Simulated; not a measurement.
**SiC, quintet: the ladder up to UCCSDT(Q)**

Geometry: that of the SiC, triplet, kept fixed.

```xyz
2

Si    0.0000    0.0000    0.0000
C     0.0000    0.0000    1.7100
```

Basis cc-pVTZ. Correlated methods freeze the noble-gas cores, which leaves 8 electrons in 58 orbitals. Prefix R: restricted or restricted open-shell reference; prefix U: unrestricted. Active spaces: valence = (8e, 8o) chosen from the atoms' valence shells.

Full CI isn't at hand for all of this; UCCSDT(Q) serves as the reference, and is uncertain by about the last step of the cluster series. The frozen core follows each run's orbitals, which can shift R against U totals by a few meV.

For open shells CISD is restricted-active-space CI with the open shells as a complete middle space.

```
UHF ⟨S²⟩                          : 6.024
T1 diagnostic (RCCSD)             : 0.0500
largest doubles amplitude (RCCSD) : 0.086
T1 diagnostic (UCCSD)             : 0.0510
```

| level | E − E(RHF) (eV) |
| --- | --- |
| UHF | -0.1561 |
| RMP2 | -4.0800 |
| UMP2 | -4.0437 |
| RCCSD | -4.9800 |
| UCCSD | -4.9845 |
| RCCSD(T) | -5.2065 |
| UCCSD(T) | -5.2070 |

Task: Estimate how far UCCSDT(Q) in cc-pVTZ lies from RCCSD(T). The table doesn't fix it; the size of (T) and the diagnostics are the guide.

Result: UCCSDT(Q) in cc-pVTZ lies 2.38 mEh below RCCSD(T), which is 29 % of the (T) step (-8.32 mEh). T1 is raised, and the rest is a large part of (T). The miss exceeds 1 kcal/mol.

The other levels:

```json
{"level": "CISD", "E − E(UCCSDT(Q)) (mEh)": "17.80", "share of correlation (%)": "90.81", "wall time": "8 s"}
{"level": "BCCD(T)", "E − E(UCCSDT(Q)) (mEh)": "2.17", "share of correlation (%)": "98.88", "wall time": "3.5 s"}
{"level": "RCCSDT", "E − E(UCCSDT(Q)) (mEh)": "0.57", "share of correlation (%)": "99.70", "wall time": "–"}
{"level": "UCCSDT", "E − E(UCCSDT(Q)) (mEh)": "0.48", "share of correlation (%)": "99.75", "wall time": "–"}
{"level": "RCCSDT(Q)", "E − E(UCCSDT(Q)) (mEh)": "0.11", "share of correlation (%)": "99.94", "wall time": "42 s"}
{"level": "CASSCF (valence space)", "E − E(UCCSDT(Q)) (mEh)": "156.41", "share of correlation (%)": "19.26", "wall time": "–"}
{"level": "NEVPT2 (valence space)", "E − E(UCCSDT(Q)) (mEh)": "34.95", "share of correlation (%)": "81.96", "wall time": "2.3 s"}
{"level": "NEVPT4(SD) (valence space)", "E − E(UCCSDT(Q)) (mEh)": "5.35", "share of correlation (%)": "97.24", "wall time": "3.1 s"}
{"level": "MRCISD (valence space)", "E − E(UCCSDT(Q)) (mEh)": "13.95", "share of correlation (%)": "92.80", "wall time": "–"}
{"level": "MRCISD+Q (valence space)", "E − E(UCCSDT(Q)) (mEh)": "3.10", "share of correlation (%)": "98.40", "wall time": "3.5 s"}
```

The correlation energy at UCCSDT(Q), counted from RHF, is -5.271 eV. That run took 37 s on 1 thread of Arm Neoverse V2, shared host.

Times hold each run's SCF and search for its determinant on a shared host, so for small cases they say little of a method's own cost; they ran on 1 thread of Arm Neoverse V2.

Natural occupations of CASSCF (valence space) about the gap: 1.988 1.923 1.013 1.003 0.999 0.988 0.063 0.025; effectively unpaired electrons, Σ n²(2−n)², 4.04.
